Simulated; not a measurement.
A basis-limit estimate, worked out

An elementary step of C2H4O3, closed shell (C₂H₄O₃ (COC(=O)O) → C₂H₄O₃ (COC(=O)O); H–O broken or loosened, H–O formed or tightened). “Start” and “end” are the PBE0-D4/def2-TZVP structures reached by relaxing down either side of its saddle point, with the molecules still in contact.

Basis: def2-TZVPP and def2-QZVPP; cores frozen in the correlated methods.

Energies in eV:

| quantity | end | start |
| --- | --- | --- |
| Hartree–Fock, triple zeta (X = 3) | -8239.87855 | -8239.70962 |
| Hartree–Fock, quadruple zeta (X = 4) | -8240.25352 | -8240.08414 |
| MP2 correlation, X = 3 | -27.86555 | -27.87978 |
| MP2 correlation, X = 4 | -29.99892 | -30.01506 |
| CCSD(T) correlation, X = 3 | -29.39319 | -29.40907 |

(1) Work out the step energy at the basis limit: extrapolate Hartree–Fock as E(X) = E∞ + A exp(−7.88 √X) and the MP2 correlation as E(X) = E∞ + B X^−2.97 (the exponents that Neese and Valeev fitted for def2-TZVPP and QZVPP), then add CCSD(T) − MP2 in triple zeta.

No T1 diagnostic of these runs exceeds 0.016.

Results:

(1) Each step is linear, so take the differences first (end − start): Hartree–Fock -0.16893 (X = 3) and -0.16938 (X = 4); MP2 correlation 0.01423 and 0.01614; CCSD(T) correlation 0.01588.
Two points give E∞ = E(4) + w [E(4) − E(3)], with w = 1/(exp(7.88 (2 − √3)) − 1) = 0.1377 for Hartree–Fock and w = 1/((4/3)^2.97 − 1) = 0.7407 for the correlation.
Hartree–Fock: -0.16938 + 0.1377 × (-0.00045) = -0.1694 eV.
MP2 correlation: 0.01614 + 0.7407 × 0.00191 = 0.0176 eV.
CCSD(T) − MP2: 0.01588 − 0.01423 = 0.0016 eV.
Sum: -0.1694 + 0.0176 + 0.0016 = -0.1502 eV, or -3.46 kcal/mol. Plain CCSD(T) in triple zeta gives -0.1530 eV, so the larger basis shifts the result by 0.0028 eV.

For scale, one of the runs: CCSD(T)/def2-TZVPP, 211 basis functions (an equivalent command: `dft run in.yaml --threads 4`). Hardware: 4 CPU threads, shared host. Wall time 93 s; peak host memory 3.3 GiB.
